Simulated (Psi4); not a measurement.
# One shape, several levels: doublet C2H5NO+

Aim: a comparison of 3 runs (UHF/STO-3G, UHF/3-21G, UTPSSh/cc-pVDZ) of doublet C2H5NO+. 

Program for the calculation: Psi4 1.11.

2 further runs of the same task are left out: 2 set aside as unsound or not needed.

### Step 1. The molecule

The species is C2H5NO+ (9 atoms), meant as a doublet with charge +1. As SMILES of the parent species, `CNC=O`. The coordinates come from a PBE0-D4/def2-TZVP relaxation. That shape belongs to the parent species and isn't relaxed for this state.

Bond lengths: C1–N2 1.441 Å, N2–C3 1.351 Å, C3–O4 1.209 Å, C1–H5 1.093 Å, C1–H6 1.093 Å, C1–H7 1.089 Å, N2–H8 1.005 Å, C3–H9 1.106 Å. Some angles: C1–N2–C3 122.9°, N2–C3–O4 125.5°, C1–N2–H8 119.4°, C3–N2–H8 117.6°, N2–C1–H5 111.3°, N2–C1–H6 111.3°, N2–C1–H7 107.5°, N2–C3–H9 112.0°, O4–C3–H9 122.5°, H5–C1–H6 108.9°.

### Step 2. A single-point energy at UHF/STO-3G (run 1)

c2h5no.inp reads:

```
memory 1600 MB

molecule {
  1 2
  C
  N 1 R2
  C 2 R3 1 A3
  O 3 R4 2 A4 1 D4
  H 1 R5 2 A5 3 D5
  H 1 R6 5 A6 2 D6
  H 1 R7 5 A7 6 D7
  H 2 R8 3 A8 4 D8
  H 3 R9 4 A9 2 D9

  R2 = 1.440797
  R3 = 1.350524
  A3 = 122.93048
  R4 = 1.209169
  A4 = 125.46518
  D4 = -0.06987
  R5 = 1.092796
  A5 = 111.2611
  D5 = 120.12523
  R6 = 1.09301
  A6 = 108.90381
  D6 = -123.09428
  R7 = 1.088768
  A7 = 108.88956
  D7 = -118.5537
  R8 = 1.00506
  A8 = 117.64652
  D8 = -179.85648
  R9 = 1.10643
  A9 = 122.54724
  D9 = 179.97442
  symmetry c1
}

set basis STO-3G
set reference uhf
set puream true
set e_convergence 1e-09
set d_convergence 1e-08
set scf_type pk
set maxiter 200

result, w = energy("scf", return_wfn=True)
oeprop(w, "DIPOLE", "QUADRUPOLE", "MULLIKEN_CHARGES", title="SCF")
```

Started as:

```
$ psi4 -i c2h5no.inp -o c2h5no.out -n 1
```

c2h5no.out:

```text
[...]
  Running in c1 symmetry.
[...]
  Nuclear repulsion =  122.004329515815726
[...]
  Multiplicity = 2
[...]
  Nalpha       = 16
  Nbeta        = 15
[...]
    Number of basis functions: 25
[...]
   @UHF iter   1:  -204.78127212416953   -2.17885e+00   2.27861e-02 ADIIS/DIIS
[...]
   @UHF iter  20:  -205.05467946863905   -2.27374e-13   5.43580e-09 DIIS
[...]
   @S^2 Observed:                1.033744918E+00
[...]
  @UHF Final Energy:  -205.05467946863905
   => Energetics <=
    Nuclear Repulsion Energy =            122.0043295158157264
    One-Electron Energy =                -512.0889432772511327
    Two-Electron Energy =                 185.0299342927963835
    Total Energy =                       -205.0546794686390513
  UHF NO Occupations:
  HONO-2 :   14  A 1.9975928
  HONO-1 :   15  A 1.8544910
[...]
 Multipole Moments:
 ------------------------------------------------------------------------------------
     Multipole            Electronic (a.u.)      Nuclear  (a.u.)        Total (a.u.)
 ------------------------------------------------------------------------------------
 L = 1.  Multiply by 2.5417464519 to convert [e a0] to [Debye]
 Dipole X            :         -0.0005595            0.0042313            0.0036718
 Dipole Y            :         -2.1948892            3.8573199            1.6624307
 Dipole Z            :          2.5256927           -2.3761926            0.1495001
 Magnitude           :                                                    1.6691434
 L = 2.  Multiply by 1.3450342976 to convert [e a0^2] to [Debye ang]
 Quadrupole XX       :        -20.7890422            5.6473345          -15.1417077
 Quadrupole XY       :         -0.0577481            0.0654589            0.0077108
[...]
  Mulliken Charges: (a.u.)
   Center  Symbol    Alpha    Beta     Spin     Total
       1     C     2.99223  3.10553 -0.11330 -0.09776
       2     N     4.04499  3.06482  0.98017 -0.10981
       3     C     2.49501  3.22964 -0.73463  0.27535
       4     O     4.41798  3.62432  0.79366 -0.04230
       5     H     0.43970  0.39846  0.04123  0.16184
       6     H     0.44015  0.39769  0.04246  0.16216
       7     H     0.42743  0.42098  0.00644  0.15159
       8     H     0.29473  0.35923 -0.06449  0.34604
       9     H     0.44778  0.39933  0.04846  0.15289
   Total alpha = 16.00000, Total beta = 15.00000, Total charge =  1.00000
[...]
```

Wall time 1.5 s (1 thread of Intel Xeon Platinum 8488C (Sapphire Rapids), shared host); peak memory 0.18 GiB.

### Step 3. The energy at UHF/3-21G (run 2)

run.py reads:

```python
import numpy as np
from ase.calculators.psi4 import Psi4
from ase import Atoms

atoms = Atoms(['C', 'N', 'C', 'O', 'H', 'H', 'H', 'H', 'H'], positions=[
    [-0.320000, 0.595900, -0.882400],
    [-0.338700, -0.404500, 0.154300],
    [0.657300, -0.546900, 1.055200],
    [1.660900, 0.125800, 1.103700],
    [-0.361800, 0.139400, -1.874400],
    [-1.155500, 1.292800, -0.777800],
    [0.613100, 1.148900, -0.787900],
    [-1.123200, -1.028900, 0.223800],
    [0.456500, -1.368700, 1.768300],
])
calc = Psi4(atoms=atoms, method='scf', basis='3-21G', memory='1600MB', num_threads=1, charge=1, multiplicity=2, label='c2h5no', reference='uhf')
calc.psi4.set_options({'puream': True, 'e_convergence': 1e-09, 'd_convergence': 1e-08, 'scf_type': 'pk', 'maxiter': 200})
atoms.calc = calc

print(f'energy: {atoms.get_potential_energy():.6f} eV')
```

Started as:

```
$ python run.py
```

c2h5no.dat:

```text
[...]
  Running in c1 symmetry.
[...]
  Nuclear repulsion =  122.004319125453534
[...]
  Multiplicity = 2
[...]
  Nalpha       = 16
  Nbeta        = 15
[...]
    Number of basis functions: 46
[...]
   @UHF iter   1:  -206.31776815354215   -2.69506e-01   1.07431e-02 DIIS/ADIIS
[...]
   @UHF iter  21:  -206.49842341676438   -9.94760e-13   9.08144e-09 DIIS
[...]
   @S^2 Observed:                9.944130534E-01
[...]
    Orbital Energies [Eh]
    ---------------------
    Alpha Occupied:
       1A    -20.781425     2A    -15.904568     3A    -11.548790
       4A    -11.445094     5A     -1.741428     6A     -1.601776
       7A     -1.240711     8A     -1.116967     9A     -1.020139
      10A     -0.960842    11A     -0.947433    12A     -0.887297
      13A     -0.865485    14A     -0.792239    15A     -0.754923
      16A     -0.739580
    Alpha Virtual:
      17A     -0.060463    18A      0.006984    19A      0.089642
      20A      0.097197    21A      0.130733    22A      0.133856
      23A      0.164260    24A      0.275008    25A      0.314013
[...]
  @UHF Final Energy:  -206.49842341676438
   => Energetics <=
    Nuclear Repulsion Energy =            122.0043191254535344
    One-Electron Energy =                -513.6107038257367776
    Two-Electron Energy =                 185.1079612835188470
    Total Energy =                       -206.4984234167643820
  UHF NO Occupations:
  HONO-2 :   14  A 1.9981069
  HONO-1 :   15  A 1.8762813
[...]
 Multipole Moments:
 ------------------------------------------------------------------------------------
     Multipole            Electronic (a.u.)      Nuclear  (a.u.)        Total (a.u.)
 ------------------------------------------------------------------------------------
 L = 1.  Multiply by 2.5417464519 to convert [e a0] to [Debye]
 Dipole X            :          1.6780069           -3.3928353           -1.7148285
 Dipole Y            :         -1.0985660            0.4024922           -0.6960737
 Dipole Z            :          2.4190922           -2.9752147           -0.5561224
 Magnitude           :                                                    1.9324667
[...]
```

Standard output:

```text
energy: -5619.108313 eV
```

Run time: 1.7 s. Hardware: 1 thread of Intel Xeon Platinum 8488C (Sapphire Rapids), shared host; peak memory 0.2 GiB.

### Step 4. The energy at UTPSSh/cc-pVDZ (run 3)

calc.py reads:

```python
import psi4

psi4.set_memory(1600000000)
psi4.set_num_threads(1)
psi4.set_output_file('output.dat', False)

geom = psi4.geometry("""
1 2
C     -0.60471236     1.12608780    -1.66749433
N     -0.64005024    -0.76439422     0.29158474
C      1.24211698    -1.03349122     1.99403901
O      3.13864612     0.23772755     2.08569072
H     -0.68370291     0.26342782    -3.54210265
H     -2.18357854     2.44303793    -1.46982898
H      1.15859109     2.17110634    -1.48891521
H     -2.12254038    -1.94433921     0.42292071
H      0.86265998    -2.58646815     3.34160271
units bohr
symmetry c1
no_reorient
no_com
""")

psi4.set_options({
    'basis': 'cc-pVDZ',
    'reference': 'uks',
    'puream': True,
    'e_convergence': 1e-09,
    'd_convergence': 1e-08,
    'scf_type': 'pk',
    'dft_radial_points': 99,
    'dft_spherical_points': 590,
    'maxiter': 200,
})

e_tot, wfn = psi4.energy('tpssh', molecule=geom, return_wfn=True)
print('E =', round(e_tot, 9))
```

Started as:

```
$ python calc.py
```

output.dat:

```text
[...]
  Running in c1 symmetry.
[...]
  Nuclear repulsion =  122.004319122937147
[...]
  Multiplicity = 2
[...]
  Nalpha       = 16
  Nbeta        = 15
[...]
    Number of basis functions: 81
[...]
   @UKS iter   1:  -208.73784570624670    2.20981e-02   6.63788e-03 ADIIS/DIIS
[...]
   @UKS iter  25:  -208.87486232735819   -1.05160e-12   3.59974e-09 DIIS
[...]
   @S^2 Observed:                7.739483683E-01
[...]
    Orbital Energies [Eh]
    ---------------------
    Alpha Occupied:
       1A    -19.373573     2A    -14.618779     3A    -10.493855
       4A    -10.395726     5A     -1.334754     6A     -1.212944
       7A     -0.960595     8A     -0.857657     9A     -0.796211
      10A     -0.721530    11A     -0.713119    12A     -0.678474
      13A     -0.646063    14A     -0.614890    15A     -0.561503
      16A     -0.538683
    Alpha Virtual:
      17A     -0.265905    18A     -0.164193    19A     -0.107389
      20A     -0.102954    21A     -0.059052    22A     -0.057145
      23A     -0.040261    24A      0.020795    25A      0.073889
[...]
  @UKS Final Energy:  -208.87486232735819
   => Energetics <=
    Nuclear Repulsion Energy =            122.0043191229371473
    One-Electron Energy =                -516.1660573718374962
    Two-Electron Energy =                 210.5466752005556259
    DFT Exchange-Correlation Energy =     -25.2597992790134569
    Empirical Dispersion Energy =           0.0000000000000000
    VV10 Nonlocal Energy =                  0.0000000000000000
    Total Energy =                       -208.8748623273581870
[...]
 Multipole Moments:
 ------------------------------------------------------------------------------------
     Multipole            Electronic (a.u.)      Nuclear  (a.u.)        Total (a.u.)
 ------------------------------------------------------------------------------------
 L = 1.  Multiply by 2.5417464519 to convert [e a0] to [Debye]
 Dipole X            :        -22.1264862           21.4846742           -0.6418120
 Dipole Y            :          1.8497417           -2.5465949           -0.6968533
 Dipole Z            :        -17.7474933           17.9495636            0.2020703
 Magnitude           :                                                    0.9686896
[...]
```

The script printed:

```text
E = -208.874862327
```

It took 2.5 min on 1 thread of Intel Xeon Platinum 8488C (Sapphire Rapids), shared host; peak memory 1 GiB.

### Step 5. Overview of the runs

| run | level | integration grid | energy (Eh) | HOMO energy (eV) | LUMO energy (eV) | ⟨S²⟩ | wall time |
| --- | --- | --- | --- | --- | --- | --- | --- |
| 1 | UHF/STO-3G | – | -205.054679 | -17.61 | -3.86 | 1.034 | 1.5 s |
| 2 | UHF/3-21G | – | -206.498423 | -19.27 | -6.23 | 0.994 | 1.7 s |
| 3 | UTPSSh/cc-pVDZ | 99 radial × 590 angular | -208.874862 | -13.95 | -12.53 | 0.774 | 2.5 min |

### Step 6. Summary of results

| quantity | value |
| --- | --- |
| run 3: total energy | -208.87486 Eh |
| run 3: HOMO energy (highest over α and β) | -13.95 eV |
| run 3: LUMO energy (lowest over α and β) | -12.53 eV |
| run 3: ⟨S²⟩ | 0.774 |

In run 1 the basis is minimal, so the values are rough. Spin contamination of the reference: run 1 ⟨S²⟩ = 1.03, run 2 ⟨S²⟩ = 0.99. All runs together took 2.5 min, the longest 2.5 min.
